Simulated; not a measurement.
# Molecular dynamics of F₂H₂Si

Input:

```yaml
crystal:
  periodic: [false, false, false]
  atoms:
    - { symbol: Si, position_ang: [0.19874, -0.053716, -0.393829] }
    - { symbol: F, position_ang: [0.920798, 0.020237, 1.423702] }
    - { symbol: H, position_ang: [1.611862, 0.049641, 0.491557] }
    - { symbol: F, position_ang: [-0.75457, 1.267166, -0.432951] }
    - { symbol: H, position_ang: [-0.79493, -1.177326, -0.252079] }
basis:
  gaussian: { orbitals: def2-SVP }
hamiltonian:
  xc: b3lyp
  dispersion: d4
md:
  timestep: 0.5
  n_steps: 200
  ensemble: nve
  temperature: 300.0
  initial_velocities: maxwell_boltzmann
  seed: 10781
```

Run as:

```bash
$ dft run input.yaml --threads 1 --pin off --max-ram 2048MiB --backend cpu --events-out ev --progress --plain --runs-dir out
```

It starts at the highest image of a converged band. Of that band: Neighbouring images differ by up to 1.8 eV, so the band resolves the path poorly. A vibrational analysis at the climbing image gives one clearly imaginary mode, 1212i cm⁻¹: a first-order saddle point.

Output, in part (step lines, the closing report, with atoms numbered from 0):

```
md step     0: t =     0.00 fs  T =   300.0 K  F+E_penalty+E_count = -13337.03312981 eV  E_kin = 0.116334 eV  conserved = -13336.91679581 eV  (23 SCF iters)
md step     1: t =     0.50 fs  T =   298.8 K  F+E_penalty+E_count = -13337.03267874 eV  E_kin = 0.115883 eV  conserved = -13336.91679588 eV  (25 SCF iters)
md step     2: t =     1.00 fs  T =   295.3 K  F+E_penalty+E_count = -13337.03130103 eV  E_kin = 0.114508 eV  conserved = -13336.91679266 eV  (25 SCF iters)
md step     3: t =     1.50 fs  T =   289.5 K  F+E_penalty+E_count = -13337.02906152 eV  E_kin = 0.112275 eV  conserved = -13336.91678628 eV  (25 SCF iters)
md step     4: t =     2.00 fs  T =   281.9 K  F+E_penalty+E_count = -13337.02607873 eV  E_kin = 0.109302 eV  conserved = -13336.91677657 eV  (25 SCF iters)
md step     5: t =     2.50 fs  T =   272.7 K  F+E_penalty+E_count = -13337.02252004 eV  E_kin = 0.105756 eV  conserved = -13336.91676449 eV  (25 SCF iters)
md step     6: t =     3.00 fs  T =   262.6 K  F+E_penalty+E_count = -13337.01859128 eV  E_kin = 0.101841 eV  conserved = -13336.91675068 eV  (25 SCF iters)
md step     7: t =     3.50 fs  T =   252.2 K  F+E_penalty+E_count = -13337.01452644 eV  E_kin = 0.097790 eV  conserved = -13336.91673595 eV  (25 SCF iters)
[... lines left out ...]
Total energy: -13337.24619934 eV, -490.1347575157 hartree
Atom 0 at    -0.094874    -0.150070    -1.079404 Å, force     0.170009     0.278652     0.143425 eV/Å
Atom 1 at     1.313060     0.201609     2.190638 Å, force    -0.374884     0.166624    -0.017529 eV/Å
Atom 2 at     0.612435     0.773740     2.418101 Å, force     0.269484    -0.173377    -0.167626 eV/Å
Atom 3 at    -0.625627     1.175755    -0.239729 Å, force     0.015898    -0.341684    -0.077667 eV/Å
Atom 4 at    -1.438269    -0.912375    -1.173766 Å, force    -0.080507     0.069785     0.119397 eV/Å
Dipole moment:    -0.215277     0.034144     0.013191 e Å
```

The steps, from the saved trajectory:

```tsv
time (fs)	T (K)	potential energy less start (eV)	conserved less start (meV/atom)
0.0	300	0.000	0.00
3.0	263	0.015	0.01
6.0	217	0.032	0.03
9.0	279	0.008	0.03
12.0	489	-0.073	0.02
15.0	793	-0.191	0.01
18.0	1084	-0.304	-0.01
21.0	1289	-0.383	-0.01
24.0	1378	-0.418	-0.01
27.0	1372	-0.416	0.00
30.0	1314	-0.393	0.00
33.0	1223	-0.358	0.01
36.0	1127	-0.321	0.01
39.0	1049	-0.290	0.01
42.0	985	-0.266	0.01
45.0	929	-0.244	0.01
48.0	888	-0.228	0.02
51.0	886	-0.227	0.02
54.0	929	-0.244	0.01
57.0	975	-0.262	0.00
60.0	978	-0.263	0.00
63.0	934	-0.246	0.01
66.0	868	-0.220	0.01
69.0	820	-0.201	0.02
72.0	813	-0.199	0.02
75.0	844	-0.211	0.01
78.0	885	-0.227	0.01
81.0	897	-0.231	0.00
84.0	852	-0.214	0.01
87.0	782	-0.187	0.01
90.0	746	-0.173	0.02
93.0	773	-0.183	0.01
96.0	833	-0.206	0.00
99.0	855	-0.215	0.00
```

All steps were run. The conserved energy stayed within 0.03 meV per atom of its start (net change 0.0036 meV per atom), so the integration is sound. The kinetic energy rose, since the run started high on the potential surface and went downhill. It ends in pieces (FH + FHSi), so much of that is their flight and rotation, not heat. A run of 0.1 ps of so small a system gives no equilibrium averages. The orbitals stay closed-shell, which can raise the energy where a bond breaks towards radicals; this wasn't checked here.

Between its relaxed ends the band would form F2–H3 and break Si1–F2, Si1–H3. These pairs go: F2–H3 1.16 → 0.93 Å, Si1–F2 1.96 → 3.58 Å, Si1–H3 1.67 → 3.69 Å. In the last frame they stand as after the step (other bonds may differ from the relaxed reactants and products). It ends as FH + FHSi. Pairs count as bonded within 1.25 times the sum of covalent radii (0.12 Å more for H–H).

Last frame:

```xyz
5
Properties=species:S:1:pos:R:3
Si -0.095 -0.150 -1.079
F 1.313 0.202 2.191
H 0.612 0.774 2.418
F -0.626 1.176 -0.240
H -1.438 -0.912 -1.174
```

Run time: 2.9 min on 1 thread of Arm Neoverse V2, on a shared host, peak memory 0.096 GiB.
